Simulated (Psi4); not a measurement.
# UHF/aug-cc-pVQZ (density fitting, sweep point 3) run of MgCl (SMILES [Mg][Cl])

Aim: the vertical doublet–quartet gap of MgCl at UHF/aug-cc-pVQZ (density fitting, sweep point 3), from 2 runs. 

Program for the calculation: Psi4 1.11.

2 further runs of the same task are left out: 2 that didn't finish.

### Step 1. The molecule

MgCl has 2 atoms, charge 0, and is taken as a doublet. As SMILES, `[Mg][Cl]`. The shape is that of a PBE0-D4/def2-TZVP optimisation.

Bond lengths: Mg1–Cl2 2.210 Å.

### Step 2. The energy at UHF/aug-cc-pVQZ (density fitting, sweep point 3)

calc.dat

```
memory 1.6 GB

molecule {
  0 2
  Mg     1.80525537    -0.69031695     0.89818683
  Cl    -1.74969742     0.57674441    -0.89043895
  units au
  symmetry c1
}

set {
  basis     aug-cc-pVQZ
  reference uhf
  puream    true
  scf_type  df
  maxiter   150
}

E, wfn = energy("hf", return_wfn=True)
```

Started as:

```bash
$ psi4 calc.dat calc.out -n 1
```

calc.out:

```text
[...]
  Running in c1 symmetry.
[...]
  Nuclear repulsion =   48.845897317156016
[...]
  Multiplicity = 2
[...]
  Nalpha       = 15
  Nbeta        = 14
[...]
    Number of basis functions: 168
[...]
   @DF-UHF iter   1:  -659.16860831823215   -5.36753e-01   1.52727e-03 DIIS/ADIIS
[...]
   @DF-UHF iter   8:  -659.20995607866757   -1.09520e-07   3.01410e-07 DIIS
[...]
   @S^2 Observed:                7.509240207E-01
[...]
    Orbital Energies [Eh]
    ---------------------
    Alpha Occupied:
       1A   -104.774847     2A    -49.079580     3A    -10.501764
       4A     -7.969264     5A     -7.967491     6A     -7.967491
       7A     -3.818848     8A     -2.335845     9A     -2.334592
      10A     -2.334592    11A     -1.025228    12A     -0.475954
      13A     -0.425373    14A     -0.425373    15A     -0.289778
    Alpha Virtual:
      16A      0.009989    17A      0.009989    18A      0.015749
      19A      0.022610    20A      0.033019    21A      0.033019
      22A      0.063361    23A      0.090733    24A      0.093328
      25A      0.093328    26A      0.109279    27A      0.110398
[...]
  @DF-UHF Final Energy:  -659.20995607866757
   => Energetics <=
    Nuclear Repulsion Energy =             48.8458973171560160
    One-Electron Energy =               -1013.0065626153906351
    Two-Electron Energy =                 304.9507092195669884
    Total Energy =                       -659.2099560786675738
  UHF NO Occupations:
  HONO-2 :   13  A 1.9999252
  HONO-1 :   14  A 1.9997080
[...]
 Multipole Moments:
 ------------------------------------------------------------------------------------
     Multipole            Electronic (a.u.)      Nuclear  (a.u.)        Total (a.u.)
 ------------------------------------------------------------------------------------
 L = 1.  Multiply by 2.5417464519 to convert [e a0] to [Debye]
 Dipole X            :         -0.0000000            0.0000000           -0.0000000
 Dipole Y            :          0.0000000           -0.0000000            0.0000000
 Dipole Z            :          0.5260352            0.8416376            1.3676728
 Magnitude           :                                                    1.3676728
[...]
```

It took 5.4 s on 1 thread of Intel Xeon 6975P-C (Granite Rapids), shared host; peak memory 0.51 GiB.

### Step 3. The quartet, same level

calc.in

```
memory 1.6 GB

molecule m {
  0 4
  Mg     1.80525537    -0.69031695     0.89818683
  Cl    -1.74969742     0.57674441    -0.89043895
  units au
  symmetry c1
}

set globals {
  reference uhf
  puream    true
  scf_type  df
  maxiter   150
}

energy("hf/aug-cc-pVQZ")
print_variables()
```

Started as:

```bash
$ psi4 -n 1 calc.in calc.out
```

calc.out:

```text
[...]
  Running in c1 symmetry.
[...]
  Nuclear repulsion =   48.845897317156016
[...]
  Multiplicity = 4
[...]
  Nalpha       = 16
  Nbeta        = 13
[...]
    Number of basis functions: 168
[...]
   @DF-UHF iter   1:  -658.98289250971902   -3.51037e-01   9.67367e-04 DIIS/ADIIS
[...]
   @DF-UHF iter  11:  -659.01058080676989   -8.97504e-07   3.38210e-07 DIIS
[...]
   @S^2 Observed:                3.760945368E+00
[...]
    Orbital Energies [Eh]
    ---------------------
    Alpha Occupied:
       1A   -104.975154     2A    -49.057452     3A    -10.700537
       4A     -8.186323     5A     -8.162197     6A     -8.161037
       7A     -3.800041     8A     -2.318642     9A     -2.317781
      10A     -2.314606    11A     -1.237919    12A     -0.672456
      13A     -0.631928    14A     -0.591817    15A     -0.291850
      16A     -0.170482
    Alpha Virtual:
      17A      0.010500    18A      0.011924    19A      0.021668
      20A      0.024565    21A      0.035902    22A      0.053459
      23A      0.069826    24A      0.088942    25A      0.092619
[...]
  @DF-UHF Final Energy:  -659.01058080676989
   => Energetics <=
    Nuclear Repulsion Energy =             48.8458973171560160
    One-Electron Energy =               -1009.9914211744739987
    Two-Electron Energy =                 302.1349430505481450
    Total Energy =                       -659.0105808067698945
  UHF NO Occupations:
  HONO-2 :   14  A 1.0000000
  HONO-1 :   15  A 1.0000000
[...]
 Multipole Moments:
 ------------------------------------------------------------------------------------
     Multipole            Electronic (a.u.)      Nuclear  (a.u.)        Total (a.u.)
 ------------------------------------------------------------------------------------
 L = 1.  Multiply by 2.5417464519 to convert [e a0] to [Debye]
 Dipole X            :          0.0000000            0.0000000            0.0000000
 Dipole Y            :          0.0000000           -0.0000000            0.0000000
 Dipole Z            :         -2.2556443            0.8416376           -1.4140067
 Magnitude           :                                                    1.4140067
[...]
```

Run time: 4.2 s. Hardware: 1 thread of Intel Xeon 6975P-C (Granite Rapids), shared host; peak memory 0.51 GiB.

### Step 4. Summary of results

At UHF/aug-cc-pVQZ (density fitting, sweep point 3):

| quantity | value |
| --- | --- |
| doublet: total energy | -659.20996 Eh |
| doublet: dipole moment | 3.48 D |
| doublet: HOMO energy (highest over α and β) | -7.89 eV |
| doublet: LUMO energy (lowest over α and β) | -0.26 eV |
| doublet: ⟨S²⟩ | 0.751 |
| quartet: total energy | -659.01058 Eh |
| quartet: dipole moment | 3.59 D |
| quartet: HOMO energy (highest over α and β) | -4.64 eV |
| quartet: LUMO energy (lowest over α and β) | -3.10 eV |
| quartet: ⟨S²⟩ | 3.761 |
| vertical energy of the quartet above the doublet | 5.425 eV |

At this shape the quartet lies 5.43 eV (523 kJ/mol) above the doublet.
